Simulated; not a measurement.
Ideal-gas functions of C3H5N (`C1=CNC1`) at 400 K and 1 bar, from a frequency run at PBE0-D4/def2-TZVP.

Molar mass 55.08 g/mol, point group C1 (symmetry number 1), electronic degeneracy 1, moments of inertia 35.659, 37.635, 68.973 u Å². Harmonic wavenumbers (cm⁻¹, unscaled): 423, 660, 810, 884, 940, 949, 959, 1018, 1070, 1120, 1193, 1230, 1298, 1355, 1474, 1629, 3063, 3114, 3209, 3276, 3523.

Use S(trans) = R[1.5 ln M + 2.5 ln T − 1.1517]; rotational temperatures θ = 24.2544 K / I; S(rot) = R[ln(√π/σ · √(T³/θAθBθC)) + 1.5]; for each mode x = 1.438777 ν̃/T, S = R[x/(eˣ − 1) − ln(1 − e⁻ˣ)] and H = RT x/(eˣ − 1); 1 cm⁻¹ = 0.0119627 kJ/mol; R = 8.31446 J/(mol·K).

Q: By hand: the entropy, in J/(mol·K).

A: Translation 165.0. Rotation: θ = 0.6802, 0.6445, 0.3517 K, giving 99.7. Vibration, mode by mode: 5.58, 2.84, 1.85, 1.50, 1.28, 1.24, 1.21, 1.02, 0.88, 0.76, 0.61, 0.55, 0.45, 0.38, 0.26, 0.16, 0.00, 0.00, 0.00, 0.00, 0.00, in all 20.6. Electronic 0.0. Sum 285.3 J/(mol·K).

Q: By hand: H − E and G − E in kJ/mol, counted from the electronic energy.

A: Zero-point energy ½ × 33197 × 0.0119627 = 198.6; thermal vibration 6.0; translation, rotation and pV give 4 RT = 13.3. H − E = 217.9 kJ/mol, and G − E = 217.9 − 400 × 285.3/1000 = 103.8 kJ/mol.

Vibration gives 7 % of the entropy. The sum counts one conformer and one mirror image; others add a mixing term.

Wall times of runs on this molecule (9 atoms): PBE0-D4/def2-TZVP relaxation, 33 s; PBE0-D4/def2-TZVP vibrational analysis, 2.6 min. They ran on 2 threads of Arm Neoverse N1. The hosts were shared, so the times are rough. The program was a development build.
